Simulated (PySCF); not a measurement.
Match the calculated data to a structure.

All candidates are C3H3NS.

- UV, strongest line: among the 10 lowest singlet transitions: S2 at 5.14 eV (241 nm, f = 0.229) [TDDFT CAM-B3LYP/def2-SVPD]
- 13C NMR: chemical shifts (computed TMS as zero) by class: 233.0 (1 C), 123.5 (1 C), 49.0 (1 C) ppm [GIAO PBE/pcSseg-2]
- Polarisability: 62.4 au [CAM-B3LYP/def2-SVPD]
- Triplet: lowest triplet excitation (Tamm–Dancoff): 1.61 eV [TDA CAM-B3LYP/def2-SVPD]
- Valence photoelectron: vertical ionisation energy: 9.65 eV [ΔSCF CAM-B3LYP/def2-SVPD]
- Rotational structure: rotational constants A, B, C: 6.412, 3.226, 2.175 GHz [PBE0-D3(BJ)/def2-SVP]

Electronic properties: PySCF, gas phase, density fitting. Levels stand in brackets. Geometry: PBE0-D3(BJ)/def2-SVP; no solvent, vibrations or thermal averaging. Each NMR value is the plain mean over a class of atoms that symmetry, rotation or inversion makes alike.

Question: Which candidate is it?
A. `C=CSC#N`
B. `CC(=S)C#N`
C. `N#CCC=S`

Answer: B. It is `CC(=S)C#N`. Numbering: `[CH3:1][C:2](=[S:3])[C:4]#[N:5]`. Its formula, C3H3NS, gives 3 degrees of unsaturation: 0 rings and 3 π bonds in the structure found. 3 carbons fall into 3 classes; from least to most shielded: thiocarbonyl carbon [C2] (233.0 ppm), nitrile carbon [C4] (123.5 ppm), methyl carbon [C1] (49.0 ppm). The first electron is taken from the HOMO, whose largest Löwdin shares are 0.77 on the thiocarbonyl sulfur, 0.12 on the thiocarbonyl carbon and 0.04 on the methyl carbon. The optimised geometry has point group Cs and is an asymmetric top.

The others, at the same levels:
- `C=CSC#N` fails: its computed lowest triplet excitation (Tamm–Dancoff) is 3.94 eV (against 1.61 eV), rotational constant A is 14.732 GHz (against 6.412 GHz) and smallest rotational constant is 1.985 GHz (against 2.175 GHz).
- `N#CCC=S` fails: its computed 13C shifts are 252.9 (1 C), 117.6 (1 C), 45.1 (1 C) ppm, lowest triplet excitation (Tamm–Dancoff) is 1.88 eV (against 1.61 eV) and strongest line among the 10 lowest singlet transitions is S2 at 6.05 eV (205 nm, f = 0.219) (against S2 at 5.14 eV).

Each candidate is one conformer, not necessarily the lowest. Dipoles, sizes and rotational constants follow the conformer. The torsions of the flexible species, by atom-mapped SMILES:
- `[CH2:1]=[CH:2][S:3][C:4]#[N:5]`: C1–C2–S3–C4 -176°
- `[N:1]#[C:2][CH2:3][CH:4]=[S:5]`: C2–C3–C4–S5 -135°

Wall time of the runs with 8 atoms in the input: PBE0-D3(BJ)/def2-SVP geometry optimisation (2 runs), 9.6 to 13 s each; PBE/pcSseg-2 NMR shielding (2 runs), 25 to 26 s each; TDDFT CAM-B3LYP/def2-SVPD (3 runs), 19 to 30 s each. They ran on one thread (processor not recorded). The times give a sense of scale, and aren't a controlled comparison.
